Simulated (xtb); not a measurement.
xtb input:

```bash
xtb mol.xyz --gfn 2 --sp --chrg 1 --uhf 1
```
mol.xyz:
```
2

Si    -0.00000000    -0.00000000    -0.55379892
O      0.00000000     0.00000000     0.96914810
```

**Question.** What final total energy does it print?

**Answer.** -5.23320 Eh (GFN2-xTB).
